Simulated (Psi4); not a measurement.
**C2H3S (SMILES C[C]=S): an attempt with Psi4**

Aim: a single-point energy of C2H3S.

Program for the calculation: Psi4 1.11.

### Step 1. The structure to begin with

C2H3S: 6 atoms, total charge 0, spin state doublet. SMILES: `C[C]=S`. The coordinates come from a GFN2-xTB relaxation.

Bond lengths: C1–C2 1.458 Å, C2–S3 1.575 Å, C1–H4 1.090 Å, C1–H5 1.092 Å, C1–H6 1.092 Å. Angles: C1–C2–S3 136.0°, C2–C1–H4 111.2°, C2–C1–H5 109.6°, C2–C1–H6 110.3°, H4–C1–H5 108.8°, H4–C1–H6 109.0°, H5–C1–H6 107.9°.

### Step 2. The run

job.py reads:

```python
import psi4

psi4.set_memory(1600000000)
psi4.set_num_threads(1)
psi4.set_output_file('c2h3s.out', False)

mol = psi4.geometry("""
0 2
C     -0.346380     0.309820    -0.233500
C      0.206870    -0.890160     0.383440
S      1.579630    -1.298300     1.037820
H     -1.386870     0.160740    -0.523040
H      0.233690     0.564840    -1.123230
H     -0.286940     1.153060     0.458510
symmetry c1
""")

psi4.set_options({
    'basis': '6-311++G**',
    'reference': 'rohf',
    'scf_type': 'disk_df',
    'freeze_core': True,
})

e_tot = psi4.energy('dsd-blyp')
print(f'dsd-blyp energy: {e_tot:.10f} Eh')
for k, v in sorted(psi4.core.scalar_variables().items()):
    print(f'{k:45s} {v:18.10f}')
```

On the command line:

```
python job.py
```

c2h3s.out:

```text
Psi4 1.11 release
```

Standard output:

```text
Traceback (most recent call last):
  File "job.py", line 25, in <module>
    e_tot = psi4.energy('dsd-blyp')
psi4.driver.p4util.exceptions.ValidationError: ROHF reference for DFT is not available.
```

Run time: 0.72 s. Hardware: 1 thread of Intel Xeon 6975P-C (Granite Rapids), shared host; peak memory 0.13 GiB.

### Step 3. What went wrong

The input was rejected.

The log says `psi4.driver.p4util.exceptions.ValidationError: ROHF reference for DFT is not available.`. The fault: rohf with dft. To mend it: reference UKS in place of ROKS.
